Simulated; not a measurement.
The pair A = HCl (SMILES Cl) (first 2 atoms), B = H2S (SMILES S); geometry from B3LYP-D3(BJ)/def2-TZVP.
(charge 0, multiplicity 1):
```xyz
5

Cl     0.554     0.186    -0.627
H      0.473     0.349     0.661
S      0.280     0.429     3.039
H     -0.851    -0.295     3.016
H      1.050    -0.662     3.182
```

Cores are frozen in the correlated methods. MP2 and its Hartree–Fock in aug-cc-pV(Q+d)Z are density fitted.

The values were computed with an electronic-structure code.

The counterpoise-corrected interaction energy is E(AB) − E(A in the pair's basis) − E(B in the pair's basis). Total energies (hartree):

```csv
level,AB,A in the pair's basis,B in the pair's basis
HF/aug-cc-pV(T+d)Z,-858.8249655,-460.1079949,-398.7158916
CCSD(T)/aug-cc-pV(T+d)Z,-859.2947885,-460.3456981,-398.9441375
HF/aug-cc-pV(Q+d)Z,-858.8315857,-460.1113169,-398.7192188
CCSD(T)/aug-cc-pV(Q+d)Z,-859.3301095,-460.3656384,-398.9591659
```

Q: Work out the counterpoise-corrected interaction energy at the basis-set limit: extrapolate the CCSD(T) correlation part as X⁻³, take Hartree–Fock from the larger set.

A: 
1. Differences (1 hartree = 627.509 kcal/mol): HF/aug-cc-pV(T+d)Z -0.677; CCSD(T)/aug-cc-pV(T+d)Z -3.108; HF/aug-cc-pV(Q+d)Z -0.659; CCSD(T)/aug-cc-pV(Q+d)Z -3.329.
2. Correlation parts, CCSD(T) less HF: -2.431 in aug-cc-pV(T+d)Z (X = 3), -2.670 in aug-cc-pV(Q+d)Z (X = 4).
3. Limit (4³·(-2.670) − 3³·(-2.431))/(4³ − 3³) = -2.845; with HF/aug-cc-pV(Q+d)Z it gives -3.504.
Result: -3.50 kcal/mol, against -3.11 at CCSD(T)/aug-cc-pV(T+d)Z. It is an estimate of this method's limit, not of the exact value.
